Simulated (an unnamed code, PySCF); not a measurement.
The pair A = H2O (SMILES O) (first 3 atoms), B = CH5N (SMILES CN); geometry from B3LYP-D3(BJ)/def2-TZVP.
(charge 0, multiplicity 1):
```xyz
10

O      0.036     0.487     0.461
H     -0.301     0.527     1.380
H     -0.521    -0.152     0.008
C      0.351    -0.383     3.823
N     -0.584     0.604     3.272
H      1.335    -0.223     3.382
H      0.024    -1.383     3.536
H      0.448    -0.353     4.914
H     -0.304     1.545     3.522
H     -1.518     0.465     3.637
```

Correlated levels freeze the cores. CBS: X⁻³ extrapolation of the correlation energy, Hartree–Fock from the larger set. MP2 and its Hartree–Fock in aug-cc-pVTZ are density fitted.

Codes used: unnamed code (Gaussian orbitals); PySCF for the dispersion terms. Values without a source in brackets are computed.

The monomers are drawn apart, rigid, along the line of their centres of mass. Counterpoise-corrected interaction energies (kcal/mol):

| level | R = 3.869 Å | R = 4.634 Å |
|---|---|---|
| PBE/def2-TZVPPD | -4.2652 | -1.9207 |
| PBE-D3(BJ)/def2-TZVPPD | -4.7095 | -2.1149 |
| wB97M-V/def2-TZVPPD | -4.3117 | -1.9627 |
| MP2/CBS(aug-cc-pVDZ, aug-cc-pVTZ) + ΔCCSD(T)/aug-cc-pVDZ | -4.2768 | -1.9538 |

R is the distance of the centres of mass. Find the local exponent m of E ∝ R⁻ᵐ between the two points.


m = ln(E₁/E₂)/ln(R₂/R₁): PBE/def2-TZVPPD 4.4; PBE-D3(BJ)/def2-TZVPPD 4.4; wB97M-V/def2-TZVPPD 4.4; MP2/CBS(aug-cc-pVDZ, aug-cc-pVTZ) + ΔCCSD(T)/aug-cc-pVDZ 4.3. For scale, two fixed dipoles give m = 3, dipole and quadrupole 4, quadrupoles 5, and dispersion or dipole-induced dipole 6 at long range; at these distances several terms mix, and what is left of overlap and damping shifts m, so it need not match one of them.

The unnamed code is a first-principles code.
